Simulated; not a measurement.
# NaP: polarisability from point charges, by script

Program: an electronic-structure code, driven from Python. Level of theory: B3LYP/def2-SVPD. These are calculated values, not measurements.

### 1 The system

Bond lengths: Na1–P2 2.640 Å.

The script holds or builds the structure itself.

### 2 The script

The input, nap.py:

```python
"""Response of NaP to a pair of distant point charges."""

import dft as az
import numpy as np

BASIS = "def2-SVPD"
XC = "b3lyp"

GEOMETRY = """
Na    0.00000    0.00000    0.00000
P     0.00000    0.00000    2.64000
"""


def main() -> None:
    molecule = az.Crystal.molecule()
    for line in GEOMETRY.strip().splitlines():
        symbol, *xyz = line.split()
        molecule = molecule.atom(symbol, [float(v) for v in xyz])

    model = molecule.calculation()
    model = model.basis(gaussian=BASIS)
    model = model.functional(XC).spin("collinear", total=2)
    model = model.forces()
    # charges +q and -q at -R and +R make a nearly even field 2 k q / R^2 at the centre
    centre = np.mean([site.position_ang for site in molecule.cartesian_sites], axis=0)
    field = 2 * 14.399645 * 3.0 / 25.0 ** 2


    def dipole(axis, sign):
        arm = 25.0 * np.eye(3)[axis]
        pair = [{"charge": sign * 3.0, "position_ang": (centre - arm).tolist()}, {"charge": -sign * 3.0, "position_ang": (centre + arm).tolist()}]
        deck = model.input().set(az.key.basis.gaussian.point_charges, pair)
        return np.array(az.Session.from_dict(deck).plan().execute().report["charge_distribution"]["dipole_moment_e_ang"])


    print(f"field {field:.4f} V/A")
    alpha = np.array([(dipole(axis, 1) - dipole(axis, -1)) / (2 * field) * 14.399645 for axis in range(3)])
    print("polarisability tensor (A^3)")
    print(np.array2string(alpha, precision=3, suppress_small=True))
    print(f"mean {np.trace(alpha) / 3:.3f} A^3 = {np.trace(alpha) / 3 / 0.14818471:.2f} bohr^3")


if __name__ == "__main__":
    main()
```

### 3 What the engine is handed

The engine receives this input (first run):

```yaml
crystal:
  periodic: [false, false, false]
  atoms:
    - { symbol: Na, position_ang: [0.0, 0.0, 0.0] }
    - { symbol: P, position_ang: [0.0, 0.0, 2.64] }
basis:
  gaussian:
    orbitals: def2-SVPD
    point_charges:
      - { charge: 3.0, position_ang: [-25.0, 0.0, 1.32] }
      - { charge: -3.0, position_ang: [25.0, 0.0, 1.32] }
hamiltonian:
  xc: b3lyp
magnetization:
  spin_polarized: true
  initial_magnetization: 2.0
output:
  forces: true
```

### 4 Launch

Launch:

```
> python nap.py
```

**Question.** How long does this script take on 1 thread of Arm Neoverse V1, shared host, and how much memory does it need?

About 14 s, with a peak of 0.18 GiB.
